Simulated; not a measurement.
Input (PBE0/STO-3G):

Input:
```yaml
crystal:
  periodic: [false, false, false]
  atoms:
    - {symbol: P, position_ang: [0.00056199, 0.07657355, 0.08927023]}
    - {symbol: H, position_ang: [1.02683735, -0.58960829, -0.66288796]}
    - {symbol: H, position_ang: [-1.03526727, -0.55899489, -0.67616545]}
basis:
  gaussian:
    orbitals: STO-3G
hamiltonian:
  xc: {name: PBE0}
total_charge: -1
```

End of the output:

```
integrals: 0.00 GiB planned
116 factors; integrals over basis functions are off by at most 1.3e-5 eV
mean field: 0.04 GiB planned
mean field evaluation 1: about -9205.6256 eV, gradient 2.1e0 eV
mean field evaluation 2: about -9205.6436 eV, gradient 1.2e-1 eV
mean field evaluation 4: about -9205.6404 eV, gradient 8.8e-2 eV
mean field evaluation 8: about -9205.6404 eV, gradient 4.6e-5 eV
mean field -9205.64044909 eV, -338.3010466969 hartree, gradient 4.6e-5 eV, S^2 0.000000; 0 other end points of the search recorded, 0 dependent functions left out
reference -9205.64045812 eV, -338.3010470286 hartree; 9, 9 occupied and 2, 2 virtual orbitals, 116 factors
Total energy: -9205.64045812 eV, -338.3010470286 hartree
```

Whether it binds its extra electron was not tested at this geometry.
